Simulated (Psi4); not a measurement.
# C3H4 (SMILES [CH]C=C): UHF-3c/MINIX (density fitting)

Aim: the vertical electron affinity of C3H4 at UHF-3c/MINIX (density fitting), from 2 runs. 

Program for the calculation: Psi4 1.11.

4 further runs of the same task are left out: 3 that didn't finish, 1 set aside as unsound or not needed.

## (1) The molecule

C3H4 has 7 atoms, charge 0, and is taken as a triplet. SMILES: `[CH]C=C`. The coordinates come from a GFN2-xTB relaxation.

Bond lengths: C1–C2 1.341 Å, C2–C3 1.378 Å, C1–H4 1.066 Å, C2–H5 1.098 Å, C3–H6 1.075 Å, C3–H7 1.074 Å. Angles: C1–C2–C3 126.6°, C1–C2–H5 117.3°, C3–C2–H5 116.0°, C2–C1–H4 136.0°, C2–C3–H6 120.8°, C2–C3–H7 121.3°, H6–C3–H7 117.9°.

## (2) Energy and gradient at UHF-3c/MINIX (density fitting)

calc.in

```
memory 1600 mb

molecule system {
  0 3
  C
  C 1 r2
  C 2 r3 1 a3
  H 1 r4 2 a4 3 d4
  H 2 r5 1 a5 4 d5
  H 3 r6 2 a6 5 d6
  H 3 r7 6 a7 2 d7

  r2 = 1.340611
  r3 = 1.378459
  a3 = 126.64828
  r4 = 1.065568
  a4 = 135.98254
  d4 = 179.65933
  r5 = 1.098315
  a5 = 117.33742
  d5 = -0.42848
  r6 = 1.074515
  a6 = 120.7963
  d6 = 179.85909
  r7 = 1.073971
  a7 = 117.93979
  d7 = 179.90006
  symmetry c1
}

set globals {
  reference uks
  scf_type  df
}

E, wfn = gradient("hf-3c", return_wfn=True)
```

On the command line:

```bash
$ psi4 -i calc.in -o calc.out -n 1
```

calc.out:

```text
[...]
  Running in c1 symmetry.
[...]
  Nuclear repulsion =   59.227779359848917
[...]
  Multiplicity = 3
[...]
  Nalpha       = 12
  Nbeta        = 10
[...]
    Number of basis functions: 19
[...]
   @DF-UKS iter   1:  -115.00844415206427   -1.97312e+00   7.71099e-03 ADIIS/DIIS
[...]
   @DF-UKS iter  14:  -115.06230064582905   -4.54747e-13   5.10725e-09 DIIS
[...]
   @S^2 Observed:                2.261029941E+00
[...]
    Orbital Energies [Eh]
    ---------------------
    Alpha Occupied:
       1A    -11.162819     2A    -11.155143     3A    -11.144558
       4A     -1.087164     5A     -0.949747     6A     -0.745659
       7A     -0.662165     8A     -0.585401     9A     -0.538715
      10A     -0.490053    11A     -0.403870    12A     -0.357466
    Alpha Virtual:
      13A      0.305296    14A      0.573991    15A      0.669951
      16A      0.723793    17A      0.809897    18A      0.933647
      19A      1.060676
    Beta Occupied:
[...]
  @DF-UKS Final Energy:  -115.06230064582905
   => Energetics <=
    Nuclear Repulsion Energy =             59.2277793598489168
    One-Electron Energy =                -271.0999252006512279
    Two-Electron Energy =                  96.8381829935979113
    Total Energy =                       -115.0623006458290547
  UHF NO Occupations:
  HONO-2 :   10  A 1.8733570
  HONO-1 :   11  A 1.0000000
[...]
 Multipole Moments:
 ------------------------------------------------------------------------------------
     Multipole            Electronic (a.u.)      Nuclear  (a.u.)        Total (a.u.)
 ------------------------------------------------------------------------------------
 L = 1.  Multiply by 2.5417464519 to convert [e a0] to [Debye]
 Dipole X            :          0.0031428           -0.0038629           -0.0007201
 Dipole Y            :          0.0758189            0.0735406            0.1493595
 Dipole Z            :         -1.1311989            1.1723483            0.0411494
 Magnitude           :                                                    0.1549260
[...]
  -Total Gradient:
     Atom            X                  Y                   Z
    ------   -----------------  -----------------  -----------------
       1        0.000198017128     0.016123326355     0.053484209998
       2       -0.000190311258    -0.043313893704    -0.048001991623
       3        0.000086361084     0.024257702583    -0.012194710271
       4       -0.000071143833    -0.010679168775     0.008080100277
       5        0.000042901664     0.007482459637     0.003612509714
       6       -0.000070463070     0.005928427687     0.000518601752
       7        0.000004638285     0.000201146217    -0.005498719846
[...]
```

Wall time 5.7 s (1 thread of Intel Xeon Platinum 8175M at 2.50GHz (Skylake/Cascade Lake), shared host); peak memory 0.21 GiB.

## (3) The doublet anion

job.json

```json
{
  "schema_name": "qcschema_input",
  "schema_version": 1,
  "molecule": {
    "schema_name": "qcschema_molecule",
    "schema_version": 2,
    "symbols": ["C", "C", "C", "H", "H", "H", "H"],
    "geometry": [-2.66107453, -0.09197297, -0.18224519, -0.17304222, -0.00941084, -0.65227677, 1.74128814, 0.06166176, 1.11289751, -4.34277961, -0.14450736, -1.28850976, 0.42146562, 0.00083148, -2.64079777, 1.32363977, 0.06151059, 3.10002012, 3.69050284, 0.12188734, 0.55089296],
    "molecular_charge": -1,
    "molecular_multiplicity": 2,
    "fix_symmetry": "c1"
  },
  "driver": "gradient",
  "model": {
    "method": "hf-3c",
    "basis": "(auto)"
  },
  "keywords": {
    "reference": "uks",
    "scf_type": "df"
  }
}
```

On the command line:

```bash
$ psi4 --qcschema job.json -n 1 --memory 1600MB
```

stdout:

```text
[...]
  Running in c1 symmetry.
[...]
  Nuclear repulsion =   59.227790235082011
[...]
  Multiplicity = 2
[...]
  Nalpha       = 12
  Nbeta        = 11
[...]
    Number of basis functions: 19
[...]
   @DF-UKS iter   1:  -114.81304941104116   -1.77773e+00   1.48660e-02 ADIIS/DIIS
[...]
   @DF-UKS iter  25:  -114.89549677054556   -6.25278e-13   8.29500e-09 DIIS
[...]
   @S^2 Observed:                8.464665201E-01
[...]
    Orbital Energies [Eh]
    ---------------------
    Alpha Occupied:
       1A    -10.850989     2A    -10.815621     3A    -10.613269
       4A     -0.769653     5A     -0.609763     6A     -0.431052
       7A     -0.360474     8A     -0.271776     9A     -0.227907
      10A     -0.197442    11A      0.021303    12A      0.071120
    Alpha Virtual:
      13A      0.624901    14A      0.882734    15A      0.926501
      16A      1.028514    17A      1.124181    18A      1.261085
      19A      1.455818
    Beta Occupied:
[...]
  @DF-UKS Final Energy:  -114.89549677054556
   => Energetics <=
    Nuclear Repulsion Energy =             59.2277902350820113
    One-Electron Energy =                -278.3197887918992137
    Two-Electron Energy =                 104.2248396130839296
    Total Energy =                       -114.8954967705455630
  UHF NO Occupations:
  HONO-2 :   10  A 1.9981029
  HONO-1 :   11  A 1.9548608
[...]
 Multipole Moments:
 ------------------------------------------------------------------------------------
     Multipole            Electronic (a.u.)      Nuclear  (a.u.)        Total (a.u.)
 ------------------------------------------------------------------------------------
 L = 1.  Multiply by 2.5417464519 to convert [e a0] to [Debye]
 Dipole X            :         -0.0627980            1.1376009            1.0748029
 Dipole Y            :         -0.0282772            0.0413494            0.0130722
 Dipole Z            :          0.0342102           -0.2897888           -0.2555786
 Magnitude           :                                                    1.1048496
[...]
  -Total Gradient:
     Atom            X                  Y                   Z
    ------   -----------------  -----------------  -----------------
       1        0.039000158282    -0.001123059960    -0.085180316213
       2        0.042903528476     0.002375520007     0.095320361011
       3       -0.037041870657    -0.001313965989    -0.029989909123
       4       -0.018659586162     0.001121096416     0.033194820018
       5       -0.021338179188    -0.001406646114    -0.009831728930
       6       -0.002898474492     0.000051847718     0.001132384218
       7       -0.001965576259     0.000295207922    -0.004645610979
[...]
```

The result, in JSON:

```text
{
 "driver": "gradient",
 "model": {
  "method": "hf-3c",
  "basis": "(auto)"
 },
 "success": true,
 "return_result": [0.03900015828227378, -0.0011230599595209543, -0.08518031621286047, 0.042903528475901544, 0.0023755200073511396, 0.0953203610105134, -0.03704187065741452, -0.001313965989244361, -0.02998990912334387, -0.01865958616218294, 0.0011210964162968013, 0.03319482001751398, -0.021338179187644687, -0.0014066461142604972, -0.009831728930488743, -0.0028984744920110134, 5.184771765394822e-05, 0.0011323842180989445, -0.0019655762589553738, 0.00029520792172404347, -0.004645610979449289],
 "properties": {
  "calcinfo_nbasis": 19,
  "calcinfo_nmo": 19,
  "calcinfo_nalpha": 12,
  "calcinfo_nbeta": 11,
  "calcinfo_natom": 7,
  "nuclear_repulsion_energy": 59.22779023508201,
  "return_energy": -114.89549677054556,
  "return_gradient": [0.03900015828227378, -0.0011230599595209543, -0.08518031621286047, 0.042903528475901544, 0.0023755200073511396, 0.0953203610105134, -0.03704187065741452, -0.001313965989244361, -0.02998990912334387, -0.01865958616218294, 0.0011210964162968013, 0.03319482001751398, -0.021338179187644687, -0.0014066461142604972, -0.009831728930488743, -0.0028984744920110134, 5.184771765394822e-05, 0.0011323842180989445, -0.0019655762589553738, 0.00029520792172404347, -0.004645610979449289],
  "scf_one_electron_energy": -278.3197887918992,
  "scf_two_electron_energy": 104.22483961308393,
  "scf_dispersion_correction_energy": -0.020375087312293337,
  "scf_dipole_moment": [1.0748029196581048, 0.01307219723882374, -0.2555785550201516],
  "scf_total_energy": -114.89549677054556,
  "scf_total_gradient": [0.03900015828227378, -0.0011230599595209543, -0.08518031621286047, 0.042903528475901544, 0.0023755200073511396, 0.0953203610105134, -0.03704187065741452, -0.001313965989244361, -0.02998990912334387, -0.01865958616218294, 0.0011210964162968013, 0.03319482001751398, -0.021338179187644687, -0.0014066461142604972, -0.009831728930488743, -0.0028984744920110134, 5.184771765394822e-05, 0.0011323842180989445, -0.0019655762589553738, 0.00029520792172404347, -0.004645610979449289],
  "scf_iterations": 25
 }
}
```

It took 5.4 s on 1 thread of Intel Xeon Platinum 8175M at 2.50GHz (Skylake/Cascade Lake), shared host; peak memory 0.2 GiB.

## (4) What came out

Level: UHF-3c/MINIX (density fitting).

```
                                         quantity          value
                       triplet C3H4: total energy  -115.06230 Eh
                      triplet C3H4: dipole moment         0.39 D
 triplet C3H4: HOMO energy (highest over α and β)       -9.73 eV
  triplet C3H4: LUMO energy (lowest over α and β)        5.46 eV
                               triplet C3H4: ⟨S²⟩          2.261
           triplet C3H4: largest force on an atom     3.325 eV/Å
                      doublet anion: total energy  -114.89550 Eh
doublet anion: HOMO energy (highest over α and β)        2.54 eV
 doublet anion: LUMO energy (lowest over α and β)       13.18 eV
                              doublet anion: ⟨S²⟩          0.846
          doublet anion: largest force on an atom     5.377 eV/Å
vertical electron affinity (to the doublet anion)      -4.539 eV
```

What this shows: The anion lies 4.54 eV (438 kJ/mol) above the neutral: the electron isn't bound at this level, and such a value depends on the basis. Without diffuse functions anions come out too high. The largest force (triplet C3H4) is 3.32 eV/Å: the shape isn't a stationary point for this species at this level. In a minimal basis such a difference can be off by several eV, whatever the method. ⟨S²⟩ (triplet C3H4) is 2.26 where a pure triplet has 2.00: the reference is spin-contaminated. The HOMO (doublet anion) lies at positive energy, 2.54 eV; only total energies tell whether the electron is bound.
